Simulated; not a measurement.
Cost and result for the atomization energy of C$_{5}$H$_{12}$O (`CCCC(C)O`) (18 atoms, 17 bonds).

Cartesian coordinates in Å:
```
C -1.456 -2.194 0.049
C -0.279 -1.333 0.473
C -0.185 -0.035 -0.311
C 0.951 0.872 0.137
C 1.081 2.102 -0.741
O 0.821 1.234 1.503
H -1.393 -2.459 -1.011
H -1.500 -3.123 0.621
H -2.403 -1.667 0.198
H -0.348 -1.099 1.539
H 0.654 -1.894 0.346
H -0.062 -0.255 -1.378
H -1.130 0.521 -0.224
H 1.888 0.305 0.098
H 1.282 1.827 -1.779
H 1.893 2.740 -0.386
H 0.154 2.685 -0.725
H 0.031 1.775 1.590
```

Charge 0, multiplicity 1. Geometry: relaxed with PBE0-D4/def2-TZVP. It is one conformer, not always the lowest. Program: an electronic-structure code. All runs use 2 threads of an AMD EPYC 7R13 on a shared host and a share of an NVIDIA H100 80 GB. Times are those of one run each, without the atoms' runs, and a repeat can differ threefold. Electronic energies, without spin–orbit coupling; frozen cores. CCSD(T)/CBS adds CCSD(T) − MP2 in def2-TZVPP to the MP2 limit, and its time is that of the two runs behind it. T1 = 0.009. B3LYP takes the VWN-RPA correlation (the form of Gaussian; ORCA's B3LYP/G).

CCSD(T)/CBS is a level of theory with its own doubt, some kJ/mol a heavy atom from the limit and from the frozen cores, so smaller differences don't rank the functionals.

```csv
level,functions,wall time,atomization (kcal/mol),difference from CCSD(T)/CBS,per bond
PBE-D4/def2-TZVPP (with forces),354,14 s,1727.0,29.5,1.7
PBE0-D4/def2-TZVPP,354,17 s,1705.3,7.8,0.5
B2PLYP/def2-TZVPP,354,18 s,1680.1,-17.4,-1.0
r2SCAN-D4/def2-TZVPP (with forces),354,18 s,1699.3,1.8,0.1
B3LYP-D4/def2-TZVPP (with forces),354,19 s,1696.4,-1.1,-0.1
MP2/def2-QZVPP,702,21 s,1699.5,2.0,0.1
ωB97X-V/def2-TZVPP,354,23 s,1698.3,0.8,0.0
ωB97M-V/def2-TZVPP (with forces),354,29 s,1700.9,3.4,0.2
CCSD(T)/def2-TZVPP,354,44 s,1661.0,-36.5,-2.1
CCSD(T)/CBS(def2),–,65 s,1697.5,0.0,0.0
```

In def2-TZVPP, CCSD(T) changes the Hartree–Fock value by +391.8 kcal/mol (the triples alone add +20.1 kcal/mol) and MP2 changes it by +408.9 kcal/mol; breaking electron pairs costs correlation energy, which Hartree–Fock lacks. The D4 term adds +12.1 kcal/mol with B3LYP and +6.4 kcal/mol with PBE0; it sums over pairs of atoms, weighted by their polarisabilities, and B3LYP, whose exchange is more repulsive, gets the larger term. From PBE to PBE0 (25 % exact exchange), in def2-TZVPP and without D4, the atomization energy moves by −20.4 kcal/mol: exact exchange takes away binding that semilocal exchange gives to molecules.
